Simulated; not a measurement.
Chalcopyrite CuGaS2, treated with LDA (PAW).

Numerical settings: plane-wave cutoff 520 eV, 10×10×10 k mesh, Fermi–Dirac smearing 0.01 eV, no spin polarisation, scalar-relativistic PAW data made under PBE.

On both sides of the equilibrium volume: at 17.361 Å³/atom the pressure is 2.04 GPa and the direct gap at Γ 1.011 eV; at 18.070 Å³/atom they are -1.82 GPa and 0.799 eV. The fitted bulk modulus is 96.4 GPa.

Question: Work out the volume deformation potential of this gap and its pressure coefficient, in two ways.

Answer: a_V = dE_g/d ln V = (0.799 − 1.011)/ln(18.070/17.361) = -5.30 eV. Since dP = −B d ln V, dE_g/dP = −a_V/B = 55 meV/GPa. Straight from the pressures: (1.011 − 0.799)/(2.04 − (-1.82)) = 55 meV/GPa. At this level and over this range the gap at Γ widens under pressure.

Spin–orbit coupling is not included.

Note: the bulk modulus comes from volumes at which shape and atoms were relaxed.
